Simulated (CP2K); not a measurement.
# CH4Si (SMILES C[SiH]) at PM3

Aim: the vertical singlet–triplet gap of CH4Si at PM3, from 2 runs. 

The calculation is run with CP2K 2026.2.

5 further runs of the same task are left out: 1 that didn't finish, 4 set aside as unsound or not needed.

## Step 1: The structure to begin with

The species is CH4Si (6 atoms), meant as a singlet with charge 0. SMILES: `C[SiH]`. Geometry: relaxed at PBE0-D4/def2-TZVP.

Bond lengths: C1–Si2 1.892 Å, C1–H3 1.097 Å, C1–H4 1.091 Å, C1–H5 1.098 Å, Si2–H6 1.531 Å. Angles: C1–Si2–H6 94.2°, Si2–C1–H3 109.7°, Si2–C1–H4 113.8°, Si2–C1–H5 109.5°, H3–C1–H4 109.1°, H3–C1–H5 105.5°, H4–C1–H5 108.9°.

## Step 2: The energy at PM3

molecule.pdb

```
HETATM    1 C    MOL A   1      -0.094  -0.366  -0.370  1.00  0.00           C
HETATM    2 Si   MOL A   1       0.917   0.210   1.122  1.00  0.00          SI
HETATM    3 H    MOL A   1      -1.157  -0.410  -0.102  1.00  0.00           H
HETATM    4 H    MOL A   1       0.215  -1.336  -0.763  1.00  0.00           H
HETATM    5 H    MOL A   1      -0.024   0.382  -1.171  1.00  0.00           H
HETATM    6 H    MOL A   1       0.142   1.520   1.284  1.00  0.00           H
END
```

run.inp

```
&GLOBAL
   PROJECT_NAME run
   RUN_TYPE ENERGY
   PRINT_LEVEL MEDIUM
&END

&FORCE_EVAL
   METHOD QUICKSTEP
   &DFT
      ! Quickstep
      &QS
         METHOD PM3
         EPS_DEFAULT 1.0E-10
         &SE
            &COULOMB
               CUTOFF [angstrom] 50
               RC_RANGE [angstrom] 0
            &END
            &EXCHANGE
               CUTOFF [angstrom] 50
               RC_RANGE [angstrom] 0
            &END
         &END
      &END
      &POISSON
         PERIODIC NONE
         POISSON_SOLVER ANALYTIC
      &END
      &SCF
         SCF_GUESS ATOMIC
         EPS_SCF 1.0E-07
         MAX_SCF 50
         &OT
            MINIMIZER DIIS
            PRECONDITIONER FULL_ALL
         &END
         &OUTER_SCF
            EPS_SCF 1.0E-07
            MAX_SCF 10
         &END
      &END
      ! extra output
      &PRINT
         &MOMENTS
            PERIODIC F
            REFERENCE COM
            MAX_MOMENT 1
         &END
         &MO_CUBES
            NLUMO 3
            NHOMO -1
            WRITE_CUBE F
         &END
         &HIRSHFELD OFF
         &END
      &END
   &END
   ! structure
   &SUBSYS
      &CELL
         ABC 12.1 12.9 12.5
         PERIODIC NONE
      &END
      &TOPOLOGY
         COORD_FILE_NAME molecule.pdb
         COORD_FILE_FORMAT PDB
         CONN_FILE_FORMAT OFF
         &CENTER_COORDINATES
         &END
      &END
   &END
&END
```

Run with:

```
$ OMP_NUM_THREADS=1 cp2k.psmp -i run.inp > run.out 2>&1
```

Standard output:

```text
CP2K| version string:                                       CP2K version 2026.2
[...]
 GLOBAL| Method name                                                        CP2K
[...]
 GLOBAL| Run type                                                         ENERGY
[...]
                             - Atoms:                                          6
[...]
                             - Spherical basis functions:                     12
[...]
 Number of electrons:                                                         12
[...]
     1 OT DIIS     0.15E+00    0.0     0.57781264        -6.6445651019 -6.64E+00
[...]
     5 OT DIIS     0.15E+00    0.0     0.00000008        -9.1980706993 -4.36E-12
  *** SCF run converged in     5 steps ***
  Core-core repulsion energy [eV]:                            341.58156815349446
  Core Hamiltonian energy [eV]:                              -359.26842394898347
  Two-electron integral energy [eV]:                         -465.21075348673952
  Electronic energy [eV]:                                    -591.87380069235326
  Total energy [eV]:                                         -250.29223253885877
  Atomic reference energy [eV]:                               252.45956659273736
  Heat of formation [kcal/mol]:                                49.97991457706970
[...]
 SE_DIPOLE| Moment [Debye]          1.30640204      -0.18956977       1.23597970
 SE_DIPOLE| Derivative [a.u.]       0.00000000       0.00000000       0.00000000
 *** WARNING in qs_scf_post_se.F:140 :: Printing of MO cube files not ***
 *** implemented for Semi-Empirical method.                           ***
 ENERGY| Total FORCE_EVAL ( QS ) energy [hartree]             -9.198070699317025
[...]
```

Wall time 1.3 s (1 thread of AMD EPYC 9R45 (Zen 5), shared host); peak memory 0.19 GiB.

## Step 3: The triplet

molecule.pdb is that of step 2.

mol.inp

```
&FORCE_EVAL
    METHOD QS
    &DFT
        CHARGE 0
        MULTIPLICITY 3
        UKS T
        &QS
            METHOD PM3
            EPS_DEFAULT 1.0E-10
            &SE
                &COULOMB
                    CUTOFF [angstrom] 50
                    RC_RANGE [angstrom] 0
                &END COULOMB
                &EXCHANGE
                    CUTOFF [angstrom] 50
                    RC_RANGE [angstrom] 0
                &END EXCHANGE
            &END SE
        &END QS
        &POISSON
            PERIODIC NONE
            POISSON_SOLVER ANALYTIC
        &END POISSON
        # SCF settings
        &SCF
            SCF_GUESS ATOMIC
            EPS_SCF 1.0E-07
            MAX_SCF 50
            &OT ON
                MINIMIZER DIIS
                PRECONDITIONER FULL_ALL
            &END OT
            &OUTER_SCF
                EPS_SCF 1.0E-07
                MAX_SCF 10
            &END OUTER_SCF
        &END SCF
        # extra output
        &PRINT
            &MOMENTS
                PERIODIC F
                REFERENCE COM
                MAX_MOMENT 1
            &END MOMENTS
            &MO_CUBES
                NLUMO 3
                NHOMO -1
                WRITE_CUBE F
            &END MO_CUBES
            &HIRSHFELD OFF
            &END HIRSHFELD
        &END PRINT
    &END DFT
    # structure
    &SUBSYS
        # vacuum box
        &CELL
            ABC [angstrom] 12.1 12.9 12.5
            PERIODIC NONE
        &END CELL
        &TOPOLOGY
            COORD_FILE_NAME molecule.pdb
            COORD_FILE_FORMAT PDB
            CONN_FILE_FORMAT OFF
            &CENTER_COORDINATES
            &END CENTER_COORDINATES
        &END TOPOLOGY
    &END SUBSYS
&END FORCE_EVAL

&GLOBAL
    PROJECT_NAME mol
    RUN_TYPE ENERGY
    PRINT_LEVEL MEDIUM
&END GLOBAL
```

Run with:

```
$ OMP_NUM_THREADS=1 cp2k.psmp -i mol.inp -o mol.out
```

Standard output:

```text
CP2K| version string:                                       CP2K version 2026.2
[...]
 GLOBAL| Method name                                                        CP2K
[...]
 GLOBAL| Run type                                                         ENERGY
[...]
                             - Atoms:                                          6
[...]
                             - Spherical basis functions:                     12
[...]
 Number of electrons:                                                          7
[...]
     1 OT DIIS     0.15E+00    0.0     0.26918242        -6.8908098014 -6.89E+00
[...]
     8 OT DIIS     0.15E+00    0.0     0.00000005        -9.1888118709 -2.52E-12
  *** SCF run converged in     8 steps ***
  Core-core repulsion energy [eV]:                            341.58156815349446
  Core Hamiltonian energy [eV]:                              -356.90250020460132
  Two-electron integral energy [eV]:                         -469.43870990820284
  Electronic energy [eV]:                                    -591.62185515870272
  Total energy [eV]:                                         -250.04028700520831
  Atomic reference energy [eV]:                               252.45956659273736
  Heat of formation [kcal/mol]:                                55.78991706717517
[...]
 SE_DIPOLE| Moment [Debye]         -0.05191482       0.38120124       0.23357909
 SE_DIPOLE| Derivative [a.u.]       0.00000000       0.00000000       0.00000000
 *** WARNING in qs_scf_post_se.F:140 :: Printing of MO cube files not ***
 *** implemented for Semi-Empirical method.                           ***
 ENERGY| Total FORCE_EVAL ( QS ) energy [hartree]             -9.188811870917169
[...]
```

It took 1.7 s on 1 thread of AMD EPYC 9R45 (Zen 5), shared host; peak memory 0.19 GiB.

## Step 4: Results

At PM3:

```
                                        quantity          value
                           singlet: total energy    -9.19807 Eh
                          singlet: dipole moment         1.81 D
                      singlet: heat of formation  50.0 kcal/mol
                           triplet: total energy    -9.18881 Eh
                          triplet: dipole moment         0.45 D
                      triplet: heat of formation  55.8 kcal/mol
vertical energy of the triplet above the singlet       0.252 eV
```

**Reading.** At this shape the triplet lies 0.25 eV (24.3 kJ/mol) above the singlet.
